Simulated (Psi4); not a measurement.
# B3LYP/aug-pcseg-1 (sweep point 2) run of SiH3SCl (SMILES S[SiH2]Cl)

Input form: a Python script.

Program for the calculation: Psi4 1.11.

## Step 1: The system as given

The species is SiH3SCl (6 atoms), meant as a singlet with charge 0. As SMILES, `S[SiH2]Cl`. The shape is that of a PBE0-D4/def2-TZVP optimisation. This is one conformer, not always the lowest.

Bond lengths: S1–Si2 2.120 Å, Si2–Cl3 2.054 Å, S1–H4 1.344 Å, Si2–H5 1.479 Å, Si2–H6 1.478 Å. Angles: S1–Si2–Cl3 112.9°, S1–Si2–H5 111.2°, S1–Si2–H6 105.5°, Cl3–Si2–H5 106.5°, Cl3–Si2–H6 108.5°, Si2–S1–H4 94.3°, H5–Si2–H6 112.3°.

## Step 2: The energy at B3LYP/aug-pcseg-1 (sweep point 2)

The input, run.py:

```python
import psi4

psi4.set_memory('1600 MB')
psi4.set_num_threads(1)
psi4.core.set_output_file('output.dat', False)

mol = psi4.geometry("""
0 1
S     -1.236400    -1.164100    -0.152600
Si     0.414400     0.096000     0.275300
Cl    -0.126200     2.058900     0.544800
H     -1.433800    -0.657400    -1.382000
H      1.399700     0.078700    -0.827100
H      0.982200    -0.412100     1.541500
symmetry c1
""")

psi4.set_options({
    'reference': 'rks',
    'puream': True,
    'scf_type': 'pk',
    'dft_radial_points': 99,
    'dft_spherical_points': 590,
})

e = psi4.energy('b3lyp/aug-pcseg-1')
print(f'b3lyp/aug-pcseg-1 energy: {e:.10f} Eh')
```

Run with:

```sh
$ python run.py
```

output.dat:

```text
[...]
  Running in c1 symmetry.
[...]
  Nuclear repulsion =  192.849817878496708
[...]
  Multiplicity = 1
[...]
  Nalpha       = 25
  Nbeta        = 25
[...]
    Number of basis functions: 108
[...]
   @RKS iter   1: -1149.70337071504991   -9.84772e-02   3.01563e-03 ADIIS/DIIS
[...]
   @RKS iter   7: -1149.77705912898023   -1.98818e-07   6.82836e-07 DIIS
[...]
    Orbital Energies [Eh]
    ---------------------
    Doubly Occupied:
       1A   -101.513023     2A    -88.861719     3A    -66.174366
       4A     -9.453648     5A     -7.948547     6A     -7.219649
       7A     -7.213587     8A     -7.213349     9A     -5.916718
      10A     -5.913676    11A     -5.908357    12A     -5.341562
      13A     -3.705338    14A     -3.703524    15A     -3.701627
      16A     -0.837553    17A     -0.753266    18A     -0.547635
      19A     -0.442216    20A     -0.407448    21A     -0.392613
      22A     -0.370273    23A     -0.329045    24A     -0.324826
      25A     -0.282748
[...]
  @RKS Final Energy: -1149.77705912898023
   => Energetics <=
    Nuclear Repulsion Energy =            192.8498178784967081
    One-Electron Energy =               -1972.7200847132207855
    Two-Electron Energy =                 691.3612719531120092
    DFT Exchange-Correlation Energy =     -61.2680642473681942
    Empirical Dispersion Energy =           0.0000000000000000
    VV10 Nonlocal Energy =                  0.0000000000000000
    Total Energy =                      -1149.7770591289802269
[...]
 Multipole Moments:
 ------------------------------------------------------------------------------------
     Multipole            Electronic (a.u.)      Nuclear  (a.u.)        Total (a.u.)
 ------------------------------------------------------------------------------------
 L = 1.  Multiply by 2.5417464519 to convert [e a0] to [Debye]
 Dipole X            :         -1.3762705            1.6042544            0.2279839
 Dipole Y            :          3.3227122           -3.5664884           -0.2437762
 Dipole Z            :          1.2373865           -1.5436768           -0.3062903
 Magnitude           :                                                    0.4530091
[...]
```

Standard output:

```text
b3lyp/aug-pcseg-1 energy: -1149.7770591290 Eh
```

Wall time 14 s (1 thread of Intel Xeon Platinum 8488C (Sapphire Rapids), shared host); peak memory 0.6 GiB.

## Step 3: The triplet, same level

The input, run.py:

```python
import psi4

psi4.set_memory(1600000000)
psi4.set_num_threads(1)
psi4.core.set_output_file('run.log', False)

geom = psi4.geometry("""
0 3
S     -1.236400    -1.164100    -0.152600
Si     0.414400     0.096000     0.275300
Cl    -0.126200     2.058900     0.544800
H     -1.433800    -0.657400    -1.382000
H      1.399700     0.078700    -0.827100
H      0.982200    -0.412100     1.541500
units angstrom
symmetry c1
""")

psi4.set_options({
    'reference': 'uks',
    'puream': True,
    'scf_type': 'pk',
    'dft_radial_points': 99,
    'dft_spherical_points': 590,
    'maxiter': 150,
})

e_tot = psi4.energy('b3lyp/aug-pcseg-1', molecule=geom)
print(f'b3lyp/aug-pcseg-1 energy: {e_tot:.10f} Eh')
```

Run with:

```sh
$ python run.py
```

run.log:

```text
[...]
  Running in c1 symmetry.
[...]
  Nuclear repulsion =  192.849817878496708
[...]
  Multiplicity = 3
[...]
  Nalpha       = 26
  Nbeta        = 24
[...]
    Number of basis functions: 108
[...]
   @UKS iter   1: -1149.45662642395746    1.48267e-01   3.19799e-03 DIIS/ADIIS
[...]
   @UKS iter  15: -1149.56732902319118   -1.69683e-07   7.10776e-07 DIIS
[...]
   @S^2 Observed:                2.004241312E+00
[...]
    Orbital Energies [Eh]
    ---------------------
    Alpha Occupied:
       1A   -101.537123     2A    -88.953491     3A    -66.189210
       4A     -9.476932     5A     -8.035728     6A     -7.243652
       7A     -7.237117     8A     -7.236209     9A     -6.010537
      10A     -5.998563    11A     -5.996418    12A     -5.359101
      13A     -3.722818    14A     -3.720726    15A     -3.718251
      16A     -0.862214    17A     -0.827584    18A     -0.575066
      19A     -0.485908    20A     -0.438150    21A     -0.423372
      22A     -0.406979    23A     -0.382538    24A     -0.355530
      25A     -0.344708    26A     -0.093928
    Alpha Virtual:
[...]
  @UKS Final Energy: -1149.56732902319118
   => Energetics <=
    Nuclear Repulsion Energy =            192.8498178784967081
    One-Electron Energy =               -1970.6831568230024914
    Two-Electron Energy =                 689.4896163050057112
    DFT Exchange-Correlation Energy =     -61.2236063836912194
    Empirical Dispersion Energy =           0.0000000000000000
    VV10 Nonlocal Energy =                  0.0000000000000000
    Total Energy =                      -1149.5673290231914052
[...]
 Multipole Moments:
 ------------------------------------------------------------------------------------
     Multipole            Electronic (a.u.)      Nuclear  (a.u.)        Total (a.u.)
 ------------------------------------------------------------------------------------
 L = 1.  Multiply by 2.5417464519 to convert [e a0] to [Debye]
 Dipole X            :         -1.2865616            1.6042544            0.3176927
 Dipole Y            :          3.3311872           -3.5664884           -0.2353012
 Dipole Z            :          1.9904138           -1.5436768            0.4467370
 Magnitude           :                                                    0.5965478
[...]
```

The script printed:

```text
b3lyp/aug-pcseg-1 energy: -1149.5673290232 Eh
```

It took 34 s on 1 thread of Intel Xeon Platinum 8488C (Sapphire Rapids), shared host; peak memory 0.6 GiB.

## Step 4: Results

At B3LYP/aug-pcseg-1 (sweep point 2):

| quantity | value |
| --- | --- |
| singlet: total energy | -1149.77706 Eh |
| singlet: dipole moment | 1.15 D |
| singlet: HOMO energy | -7.69 eV |
| singlet: LUMO energy | -0.72 eV |
| singlet: HOMO–LUMO gap | 6.98 eV |
| triplet: total energy | -1149.56733 Eh |
| triplet: dipole moment | 1.52 D |
| triplet: HOMO energy (highest over α and β) | -2.56 eV |
| triplet: ⟨S²⟩ | 2.004 |
| vertical energy of the triplet above the singlet | 5.707 eV |

**Reading.** At this shape the triplet lies 5.71 eV (132 kcal/mol) above the singlet.
